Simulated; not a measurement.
Wurtzite ZnSe (metastable phase), relaxed (plane waves) with several semilocal functionals. Each gives its own volume and its own bulk modulus:

```
level          V0 (Å³/atom)  bulk modulus (GPa)   ln V0   ln B0
-------------  ------------  ------------------  ------  ------
LDA                  21.580               71.15  3.0718  4.2648
PBEsol-D3(BJ)        21.669               70.04  3.0759  4.2491
PBEsol               22.363               64.68  3.1074  4.1695
PBE                  23.575               56.29  3.1602  4.0305
revPBE               24.254               51.52  3.1886  3.9420
RPBE                 24.518               49.90  3.1994  3.9100
```

Task: Fit a straight line to ln B0 against ln V0. What does it predict for r²SCAN+rVV10, whose volume is 22.448 Å³/atom?

Result: With x = ln V0 and y = ln B0: means 3.13388 and 4.09432; Σ(Δx Δy) = -0.04364, Σ(Δx²) = 0.01590, so the slope is -2.74. At x = 3.1112 the line gives y = 4.09432 + (-2.74) × (3.1112 − 3.13388) = 4.1565, or 63.85 GPa. The run with r²SCAN+rVV10 gives 67.56 GPa, +5.8 % from the line. The rows used scatter about it by up to 0.8 %, while the largest value lies 43 % above the smallest. For comparison, PBE's own equation of state has B′ = 4.5, the slope −d ln B/d ln V at a fixed functional; the two needn't agree, since functionals also differ at one volume.

The program's density-functional and Hartree–Fock values are scalar-relativistic unless marked +SOC, with PAW data made under PBE.

The program is an electronic-structure code.
